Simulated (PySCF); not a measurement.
Work out the structure from these simulated measurements.

Formula: C2H3N3.

* Triplet: lowest triplet excitation (Tamm–Dancoff): 4.91 eV [TDA CAM-B3LYP/aug-cc-pVTZ]
* Rotational structure: rotational constants A, B, C: 10.401, 10.001, 5.099 GHz [PBE0-D3(BJ)/def2-TZVP]
* NMR, other nuclei: isotropic shieldings of nuclei other than C and H, by class: -57 (1 N), -23 (1 N), 41 (1 N) ppm [GIAO B97-2/pcSseg-2]
* UV, strongest line: among the 10 lowest singlet transitions: S10 at 7.98 eV (155 nm, f = 0.151) [TDDFT CAM-B3LYP/aug-cc-pVTZ]
* 1H NMR: chemical shifts (computed TMS as zero) by class: 10.09 (1 H), 8.13 (1 H), 8.11 (1 H) ppm [GIAO B97-2/pcSseg-2]
* 13C NMR: chemical shifts (computed TMS as zero) by class: 159.5 (1 C), 146.4 (1 C) ppm [GIAO B97-2/pcSseg-2]
* UV, first state: lowest singlet excitation: 6.53 eV (190 nm, f = 0.005) [TDDFT CAM-B3LYP/aug-cc-pVTZ]
* Dipole: 2.89 D [CAM-B3LYP/aug-cc-pVTZ]
* Polarisability: 42.6 au [CAM-B3LYP/aug-cc-pVTZ]

The electronic properties come from PySCF, for the isolated species, density fitting. Levels stand in brackets. Geometry: PBE0-D3(BJ)/def2-TZVP; no solvent, vibrations or thermal averaging. Each NMR value is the plain mean over a class of atoms that symmetry, rotation or inversion makes alike.

Question: Give a SMILES that accounts for the data.

Answer: Numbering: `[cH:1]1[n:2][cH:3][nH:4][n:5]1`. Its formula, C2H3N3, gives 3 degrees of unsaturation: 1 ring and 2 π bonds in the structure found (Kekulé form). 2 carbons fall into 2 classes; from least to most shielded: aromatic CH next to a ring nitrogen [C1] (159.5 ppm), aromatic CH next to a ring nitrogen [C3] (146.4 ppm). Hydrogen classes from least to most shielded: 1 H on a pyrrole-type nitrogen, N4 (10.09 ppm), 1 H on an aromatic CH next to a ring nitrogen, C3 (8.13 ppm), 1 H on an aromatic CH next to a ring nitrogen, C1 (8.11 ppm). The other shieldings belong to: -57 ppm, pyridine-type nitrogen [N5]; -23 ppm, pyridine-type nitrogen [N2]; 41 ppm, pyrrole-type nitrogen [N4]. The optimised geometry has point group Cs and is an asymmetric top. Structure: `C1=NC=NN1`. Computed isomers that give other values at the same levels: `c1c[nH]nn1` (13C chemical shifts (computed TMS as zero) by class: 138.3 (1 C), 124.3 (1 C) ppm). The assignments are read from this structure; whether some other isomer fits the data as well wasn't checked.

Wall-clock times with 8 atoms in the input: B97-2/pcSseg-2 NMR shielding (2 runs), 8.1 to 27 s each; TDDFT CAM-B3LYP/aug-cc-pVTZ, 18 s; PBE0-D3(BJ)/def2-TZVP geometry optimisation, 53 s. They ran on one thread of AMD EPYC 9R45 or Arm Neoverse N1. The times give a sense of scale, and aren't a controlled comparison. The hosts were shared with other jobs.
